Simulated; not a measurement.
Molecule: C4H10OSi (charge 0, singlet). SMILES: C=C[SiH2]COC
Structure (B3LYP-D3(BJ)/def2-TZVP minimum search):
```xyz
16

C      2.8066    -1.1150    -0.2429
C      1.5920    -0.7561    -0.6547
Si     0.7990     0.8755    -0.2422
C     -0.8167     0.6104     0.7076
O     -1.6772    -0.1745    -0.1059
C     -2.9192    -0.4498     0.5060
H      3.2422    -2.0775    -0.4914
H      3.4229    -0.4585     0.3628
H      1.0247    -1.4610    -1.2580
H      1.7244     1.6629     0.6116
H      0.4964     1.6415    -1.4755
H     -0.6164     0.1029     1.6630
H     -1.2851     1.5758     0.9524
H     -3.5008    -1.0518    -0.1911
H     -3.4666     0.4753     0.7275
H     -2.7859    -1.0084     1.4413
```


Quantity: enthalpy of formation at 298 K (from the atomisation energy, B3LYP-D3(BJ)/def2-TZVP harmonic zero-point and thermal terms from the program, and the atoms' enthalpies of formation in the G2/97 table, which holds older values for B and Si; no spin-orbit terms, and no core term in the frozen-core levels), in kcal/mol. Cores are frozen in the correlated levels unless marked. Open shells are spin-unrestricted. Spin-orbit coupling is left out. No relativistic terms. The coupled-cluster limit lacks core correlation, which all-electron functionals hold. Basis-set limits of correlation are two-point, X^-3; Hartree-Fock from the larger set.

```
level                                        program  enthalpy of formation at 298 K (kcal/mol)
------------------------------------  --------------  -----------------------------------------
HF/cc-pV(Q+d)Z                               unnamed                                      356.8
BLYP-D3(BJ)/def2-TZVPD               unnamed + dftd3                                      -13.2
BLYP-D4/def2-TZVPD                   unnamed + dftd4                                      -13.3
r2SCAN/def2-TZVPD                            unnamed                                      -16.5
r2SCAN-D4/def2-TZVPD                 unnamed + dftd4                                      -18.5
B97M-V/def2-TZVPD                            unnamed                                      -16.3
B3LYP-D3(BJ)/def2-TZVPD              unnamed + dftd3                                      -19.5
CAM-B3LYP-D3(BJ)/def2-TZVPD          unnamed + dftd3                                      -23.4
LC-wPBE-D3(BJ)/def2-TZVPD            unnamed + dftd3                                      -17.7
wB97X/def2-TZVPD                             unnamed                                      -15.8
RPA@PBE/cc-pV(Q+d)Z                          unnamed                                       58.8
MP2/cc-pV(T+d)Z                              unnamed                                        2.7
MP2/CBS(cc-pV(T+d)Z,cc-pV(Q+d)Z)             unnamed                                      -33.8
SCS-MP2/6-31G                                unnamed                                      208.8
SCS-MP2/cc-pV(T+d)Z                          unnamed                                        4.7
CCSD/STO-3G                                  unnamed                                      -84.5
CCSD/6-31G*                                  unnamed                                      127.5
CCSD/cc-pV(T+d)Z                             unnamed                                       37.0
CCSD/cc-pV(Q+d)Z                             unnamed                                       17.2
CCSD(T)/STO-3G                               unnamed                                      -86.6
CCSD(T)/CBS(cc-pV(T+d)Z,cc-pV(Q+d)Z)         unnamed                                      -17.4
```
